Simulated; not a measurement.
# How far each method lies from UCCSDT(Q) for CHGeSi, sextet

Geometry: that of the CHGeSi, quartet, kept fixed.

```yaml
atoms:
  - { symbol: C, position_ang: [0.0000, -1.2950, 0.7834] }
  - { symbol: Si, position_ang: [0.0000, 0.3077, 1.5478] }
  - { symbol: Ge, position_ang: [0.0000, 0.0880, -0.7700] }
  - { symbol: H, position_ang: [0.0000, 0.5203, 3.0289] }
```

Basis cc-pVDZ. Correlated methods freeze the noble-gas cores and the filled d shells of p-block atoms, which leaves 13 electrons in 44 orbitals. Prefix R: restricted or restricted open-shell reference; prefix U: unrestricted. No spin–orbit coupling is included, and no scalar relativity.

Full CI isn't at hand for all of this; UCCSDT(Q) serves as the reference, and is uncertain by about the last step of the cluster series.

Unrestricted rows (U) aren't spin-pure: their determinants' ⟨S²⟩ exceeds S(S+1) by up to 0.12, so they mix in states of higher spin.

```
UHF ⟨S²⟩                          : 8.866
T1 diagnostic (RCCSD)             : 0.0504
largest doubles amplitude (RCCSD) : 0.066
T1 diagnostic (UCCSD)             : 0.0395
```

Task: From what is known of these methods and the diagnostics, rank them by the size of their error in total energy against UCCSDT(Q) in cc-pVDZ, smallest first (an estimate: the text doesn't fix the numbers).
A. UCCSD
B. UCCSDT
C. UHF
D. UCCSD(T)
E. UMP2

Result: B (1.04 mEh), D (3.24 mEh), A (14.25 mEh), E (59.85 mEh), C (265.37 mEh).

All errors are against UCCSDT(Q) in cc-pVDZ. T1 is large (0.050) while the doubles stay small, which points to orbital relaxation. Within each family the higher level lies nearer, as is usual though not guaranteed.

Run times: 114 timed runs behind this (inputs of 4 atoms) needed 3.9 s to 5.2 min of wall time each (median 21 s), on one thread of Arm Neoverse V1. Among them: CCSD(T)/cc-pVDZ (14 runs), 18 to 78 s each; CCSDT(Q)/cc-pVDZ (14 runs), 83 s to 5.2 min each. Launch command: `dft run in.yaml --threads 1 --pin off --events-out ev --progress --plain --max-ram 2393MiB`. The times give a sense of scale, and aren't a controlled comparison. The hosts were shared, so the times are rough. The program was a development build.
